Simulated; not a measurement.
A made-up structure of C₂H₃ClF (charge +1), singlet:

F1  (-1.722, -3.241, -0.656)
C2  (-0.091, 0.649, 0.044)
C3  (0.204, -0.774, -0.046)
Cl4  (-0.935, -1.900, -0.201)
H5  (-0.672, 0.948, -0.852)
H6  (-0.778, 0.815, 0.898)
H7  (1.244, -1.112, -0.009)
(Å)

It is relaxed with PBE-D4/def2-SVP and then PBE0-D4/def2-TZVP. Atoms count as bonded within 1.22 times the sum of their covalent radii (H–H: 0.88 Å). The end point is not checked to be a true minimum.

Task: Does its bonding change? (A judgement: the text doesn't fix the answer.)

Result: By the calculation: No: no bond forms or breaks.

Where it ends: The first stage lowers the energy by 3.28 eV in 15 steps. It ends as C₂H₃ClF ([CH2][CH][Cl][F]), total charge +1:
F1  (-1.046, -2.783, -1.292)
C2  (-0.365, 0.407, -0.059)
C3  (-0.023, -0.858, 0.199)
Cl4  (-1.261, -2.017, 0.104)
H5  (-1.357, 0.691, -0.393)
H6  (0.372, 1.192, 0.087)
H7  (0.931, -1.247, 0.532)
(Å)

Labels in which every atom is bracketed show which atoms are joined, not bond orders.

For scale, one of the runs: PBE0-D4/def2-TZVP relaxation, 148 basis functions, launched by `dft run in.yaml --threads 2 --pin off --events-out ev --progress --plain --max-ram 4352MiB`. The run took about 29 s on 2 CPU threads of an Arm Neoverse V1 (shared host).
